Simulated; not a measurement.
Relaxation path of HO2 (intended: SMILES [O]O) (bond O1-H3 stretched by 1.4 A). Calculation: frozen-core CCSD(T)/def2-TZVP, unrestricted.

SMILES: O[O]
```xyz
3

O      0.1974     0.7462     0.0546
O      1.3456     0.1306     0.0226
H     -1.5429    -0.8768    -0.0772
```
Charge 0, spin multiplicity 2.

Energy above the end point at the optimiser's evaluations (trial steps that it rejected included):

(evaluation, kcal/mol): (1, 7.31); (2, 1.61); (3, 0.97); (4, 0.53); (5, 0.28); (6, 0.11); (7, 0.04); (8, 0.04); (9, 0.01); (10, 0.00); (12, 0.00); (13, 0.00); (14, 0.00); (15, 0.00); (16, 0.00); (17, 0.00); (18, 0.00); (19, 0.00); (20, 0.00); (21, 0.00)

Distances along the way (Å):

```
evaluation  O1–H3
----------  -----
1            2.38
5            2.77
9            3.45
13           3.76
17           3.84
21           3.81
```

Outcome: it ends as separated O2 + H (closest contact O1···H3 3.8 Å); very flat minimum (lowest mode 13 cm⁻¹; its symmetry is not resolved) (Cs). <S²> of the reference determinant is 1.80 against 0.75 for a pure state, so the energy is that of a mixture of spin states. Which piece holds the spin is not read from the run. Distances between the pieces and their soft modes are only loosely converged. Another start of this set ends 49.7 kcal/mol lower at this level (the intended structure, SMILES [O]O; Cs).
